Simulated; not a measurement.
A run for the program: R-wB97X-V/def2-TZVPPD on CH2O (SMILES C=O) with ghost functions, monomers drawn apart or pushed together. Files ending in .json are basis or fitting sets from the Basis Set Exchange.

Input:
```yaml
crystal:
  periodic: [false, false, false]
  atoms:
    - {symbol: C, position_ang: [0.49125447, -0.57724568, 0.39054414]}
    - {symbol: O, position_ang: [0.43459162, 0.47642369, 0.96143741]}
    - {symbol: H, position_ang: [0.72649524, -0.64477595, -0.68852333]}
    - {symbol: H, position_ang: [0.31122916, -1.53524066, 0.91435498]}
basis:
  gaussian:
    orbitals: def2-TZVPPD.json
    ghost_atoms:
      - {symbol: Ge, position_ang: [-0.19717578, 0.02096182, 3.79586660]}
      - {symbol: H, position_ang: [-0.53035029, -0.30619327, 5.26408791]}
      - {symbol: H, position_ang: [-0.17913658, -1.29968110, 3.00781173]}
      - {symbol: H, position_ang: [1.18198995, 0.68730433, 3.73194775]}
      - {symbol: H, position_ang: [-1.27571346, 0.95321063, 3.23260148]}
hamiltonian:
  xc: {name: wB97X-V}
scf: {lower_state_search: off}
```

The head of its log:

```
WARN dft: RAYON_NUM_THREADS=1 ignored (pool sized by the plan → 1); use --threads N
Functional definition: wB97X-V
these checks for a lower state are left out or cut short: stability, starts, cluster_reference, orbital_swaps, neighbouring_geometries, increment
integrals: 0.19 GiB planned
1052 factors; their error is unknown
integrals: 0.22 GiB planned
315 factors; integrals over basis functions are off by at most 3.2e-5 eV
mean field: 1.39 GiB planned
mean field evaluation 1: about -3113.4590 eV, gradient 3.9e1 eV
mean field evaluation 2: about -3111.6350 eV, gradient 5.3e1 eV
```

Problem. Predict the final total energy.

Solution. -114.5118 hartree.
